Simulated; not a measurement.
## Which is lower?

Two relaxed structures of C$_{3}$H$_{5}$N, singlet (PBE0-D4/def2-TZVP; forces vanish, vibrations not checked).

A:

```csv
atom,x (Å),y (Å),z (Å)
N1,-0.2826,-0.8641,1.1268
C2,-0.1695,0.6709,-0.7208
C3,0.5770,0.0108,0.3399
C4,-0.7792,1.1939,-1.6119
H5,-1.3234,1.6661,-2.3950
H6,1.4384,-0.4971,-0.1220
H7,0.9890,0.7772,1.0050
H8,-0.7184,-1.5530,0.5263
H9,0.2714,-1.3643,1.8108
```

B:

```
9
angstrom
N -0.5851 1.1827 -1.3557
C -0.1656 0.4110 -0.4621
C 1.0111 -0.0279 0.2672
C -0.3868 -0.6223 0.5495
H -1.5934 1.0698 -1.4774
H 1.7324 -0.6595 -0.2406
H 1.4363 0.6332 1.0151
H -0.5764 -1.6400 0.2242
H -0.8726 -0.3471 1.4799
```

Basis: def2-TZVPP; cores frozen in the correlated methods. B3LYP uses VWN-RPA correlation.

Task: Which structure is lower at CCSD(T), and by how much? (To be estimated.)

Result: Computed: B, by 11.4 kJ/mol (electronic energy, against the other). By their contacts, A is C₃H₅N (C#CCN) and B is C₃H₅N (N=C1CC1).

Task: Do the other methods give the same order? (A judgement: the text doesn't fix the answer.)

Result: Computed: Not all: HF gives the other order.

| method | E(B) − E(A) (kJ/mol) |
| --- | --- |
| PBE-D4 | -40.4 |
| r2SCAN-D4 | -34.8 |
| PBE0-D4 | -38.2 |
| B3LYP-D4 | -18.2 |
| wB97M-V | -20.7 |
| HF | 0.2 |
| MP2 | -7.1 |
| CCSD | -9.8 |
| CCSD(T) | -11.4 |

The T1 diagnostic stays at or below 0.012.

For scale, one of the runs: CCSD(T)/def2-TZVPP, 194 basis functions, launched by `dft run in.yaml --threads 2 --pin off --events-out ev --progress --plain --max-ram 4352MiB`. Time: 17 s of wall clock on 2 CPU threads of an Intel Xeon 6975P-C; the host was shared. Peak host memory: 2.5 GiB.
